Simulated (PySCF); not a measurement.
# 1,3-propanesultone: proton affinities at several levels

Structure: `O=S1(=O)CCCO1` (C3H6O3S). Atom numbers as in the mapped SMILES `[O:1]=[S:2]1(=[O:3])[CH2:4][CH2:5][CH2:6][O:7]1`. These are map numbers, not IUPAC locants.

All levels share the PBE0-D3(BJ)/def2-SVP structures and the GFN2-xTB thermal terms; only the single-point energies (PySCF) change. Values are proton affinities (298 K, kJ/mol).

```
                 level   O1   O7  time
PBE0-D3(BJ)/def2-SV(P)  794  755  12 s
   PBE0-D3(BJ)/pcseg-1  794  764  15 s
    PBE0-D3(BJ)/6-31G*  805  760  13 s
 PBE0-D3(BJ)/def2-TZVP  806  749     –
       B97-2/def2-TZVP  814  762  44 s
  PBE0-D3(BJ)/def2-SVP  822  780  15 s
```

Times are wall times for all single points of a level on 1 thread of Arm Neoverse V2, a shared host; the dash marks the run that also made the structures.

The widest spread is that of O7: 31 kJ/mol, from 749 to 780.

---

**Level of theory and adiabatic energies of losing or gaining an electron: cyclobutene**

Structure: `C1=CCC1` (C4H6).

All levels share the PBE0-D3(BJ)/ma-def2-SVP structures and the PBE0-D3(BJ)/ma-def2-SVP thermal terms; only the single-point energies (PySCF) change. Values are adiabatic energies of losing or gaining an electron (0 K, eV).

Measured (NIST Chemistry WebBook): adiabatic ionisation energy 9.43 eV.

```tsv
level	ionisation energy to the radical cation	time
PBE0-D3(BJ)/6-31G	8.99	6.8 s
PBE0-D3(BJ)/def2-TZVPP	9.07	45 s
PBE0-D3(BJ)/ma-def2-TZVP	9.07	–
PBE0-D3(BJ)/def2-SVP	9.09	12 s
LC-ωPBE/ma-def2-TZVP	9.19	73 s
```

Times are wall times for all single points of a level on 1 thread of Arm Neoverse V1, a shared host; the dash marks the run that also made the structures. LC-ωPBE ran on a slower path of this set-up, which computes the density-fitting integrals anew in every SCF cycle while the other levels store them. This lengthens the times of such levels.

The spread: 0.20 eV, from 8.99 to 9.19.

---

acetone: adiabatic energies of losing or gaining an electron at several levels

Structure: `CC(C)=O` (C3H6O).

All levels share the PBE0-D3(BJ)/ma-def2-SVP structures and the PBE0-D3(BJ)/ma-def2-SVP thermal terms; only the single-point energies (PySCF) change. Values are adiabatic energies of losing or gaining an electron (0 K, eV).

Measured (NIST Chemistry WebBook): adiabatic ionisation energy 9.70 eV.

| level | ionisation energy to the radical cation |
| --- | --- |
| PBE0-D3(BJ)/def2-TZVPP | 9.40 |
| PBE0-D3(BJ)/aug-cc-pVDZ | 9.40 |
| PBE0-D3(BJ)/ma-def2-TZVP | 9.41 |
| BP86-D3(BJ)/ma-def2-TZVP | 9.44 |
| PBE0-D3(BJ)/pcseg-1 | 9.50 |

The spread: 0.10 eV, from 9.40 to 9.50.
